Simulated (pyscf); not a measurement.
PySCF, gas phase, ωB97X-D3(BJ)/def2-SVP geometries.

Problem. For AsH₃ + SiH₄ → H₃Si–AsH₂ + H₂, a four-centre exchange (singlet surface; As–H, H–Si broken, As–Si, H–H formed), PBE/def2-TZVP gives ΔE‡ = 55.1 kcal/mol and ΔE = -2.8 kcal/mol (zero: the separated reactants). In which direction and how far do B3LYP-D3(BJ)/def2-TZVP, PBE0-D3(BJ)/def2-TZVP, ωB97M-D3(BJ)/def2-TZVP move these?

Solution. B3LYP-D3(BJ): ΔE‡ = 62.0 kcal/mol, ΔE = -1.8 kcal/mol; PBE0-D3(BJ): ΔE‡ = 57.8 kcal/mol, ΔE = -3.1 kcal/mol; ωB97M-D3(BJ): ΔE‡ = 65.0 kcal/mol, ΔE = -0.8 kcal/mol. PBE's barrier lies under all of them, by 2.7 to 10.0 kcal/mol. Its reaction energy lies among theirs. Low barriers are usual for a GGA, whose delocalisation error favours stretched bonds. At the saddle there is also a short H–Si contact that neither side keeps. One saddle was located; it need not be the lowest between these sides. Elements up to Kr have no core potential and no relativistic terms here.
